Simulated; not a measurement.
Isolated molecules relaxed with PBE0-D4/def2-TZVP; ΔE leaves out vibrations. CBS: MP2 limit from def2 TZ/QZ plus the TZ coupled-cluster correction, frozen cores. This one scheme is used for every species. Functionals use def2-TZVPP. B3LYP here is the variant with VWN-RPA as its local correlation; programs differ in this. Triplets are unrestricted, without spin–orbit coupling. Each species was taken in one conformer, which may not be the lowest.

Consider the formal loss of a carbene: `C/N=C\CCl` → `[CH2]` (triplet) + `N=CCCl`.

```csv
level,ΔE (eV),difference from CCSD(T)/CBS
PBE-D4,4.27,0.12
r2SCAN-D4,3.94,-0.21
PBE0-D4,4.15,0.00
B3LYP-D4,4.13,-0.02
ωB97X-V,4.27,0.12
ωB97M-V,4.17,0.02
B2PLYP,4.09,-0.06
PBE,4.21,0.06
r2SCAN,3.92,-0.23
PBE0,4.10,-0.05
B3LYP,4.04,-0.11
HF/def2-TZVPP,2.66,-1.49
MP2/def2-TZVPP,4.17,0.02
SCS-MP2/def2-TZVPP,4.19,0.04
CCSD/def2-TZVPP,3.92,-0.23
CCSD(T)/def2-TZVPP,4.04,-0.11
HF/def2-QZVPP,2.67,-1.48
MP2/def2-QZVPP,4.23,0.08
SCS-MP2/def2-QZVPP,4.27,0.12
HF/CBS(def2),2.67,-1.48
MP2/CBS(def2),4.28,0.13
CCSD/CBS(def2),4.04,-0.11
CCSD(T)/CBS,4.15,0
```

Largest T1 diagnostic among the species: 0.011.

The D4 term adds +0.09 eV with B3LYP and +0.05 eV with PBE0; it sums over pairs of atoms, weighted by their polarisabilities, and B3LYP, whose exchange is more repulsive, gets the larger term. From PBE to PBE0 (25 % exact exchange), in def2-TZVPP and without D4, ΔE moves by −0.10 eV.

CCSD(T)/CBS has its own doubt, a few kJ/mol and more with outer-core shells, so smaller differences from it don't rank the levels.

Wall times of runs on species here (3 to 11 atoms): PBE-D4/def2-TZVPP single point (3 runs), 0.5 to 2.7 s each on 2 to 4 threads; B97M-V/def2-TZVPP single point (2 runs), 1.1 to 9.5 s each on 2 threads; wB97M-V/def2-TZVPP single point (3 runs), 1.6 to 11 s each on 2 to 4 threads; CCSD(T)/def2-TZVPP single point (3 runs), 1 s to 2.6 min each on 2 to 4 threads. They ran on AMD EPYC 7R13 or Arm Neoverse V1. The hosts were shared, and the program was a development build.
